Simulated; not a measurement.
Ideal-gas functions of `[AlH4-]` at 800 K and 1 bar, from a frequency run at PBE0-D4/def2-TZVPD.

Molar mass 31.01 g/mol, point group Td (symmetry number 12), electronic degeneracy 1, moments of inertia 7.281, 7.286, 7.288 u Å². Harmonic wavenumbers (cm⁻¹, unscaled): 751, 751, 764, 764, 764, 1644, 1644, 1644, 1726.

Use S(trans) = R[1.5 ln M + 2.5 ln T − 1.1517]; rotational temperatures θ = 24.2544 K / I; S(rot) = R[ln(√π/σ · √(T³/θAθBθC)) + 1.5]; for each mode x = 1.438777 ν̃/T, S = R[x/(eˣ − 1) − ln(1 − e⁻ˣ)] and H = RT x/(eˣ − 1); 1 cm⁻¹ = 0.0119627 kJ/mol; R = 8.31446 J/(mol·K).

Problem. By hand: the entropy, in J/(mol·K).

Solution. Translation 172.2. Rotation: θ = 3.3312, 3.3289, 3.328 K, giving 64.9. Vibration, mode by mode: 6.42, 6.42, 6.30, 6.30, 6.30, 1.79, 1.79, 1.79, 1.59, in all 38.7. Electronic 0.0. Sum 275.8 J/(mol·K).

Problem. By hand: H − E and G − E in kJ/mol, counted from the electronic energy.

Solution. Zero-point energy ½ × 10452 × 0.0119627 = 62.5; thermal vibration 19.8; translation, rotation and pV give 4 RT = 26.6. H − E = 108.9 kJ/mol, and G − E = 108.9 − 800 × 275.8/1000 = -111.7 kJ/mol.

Vibration gives 14 % of the entropy.

Wall times of runs on this molecule (5 atoms): PBE0-D4/def2-TZVPD relaxation, 3.2 s; PBE0-D4/def2-TZVPD vibrational analysis, 27 s. They ran on 2 threads (processor not recorded). The program was a development build.
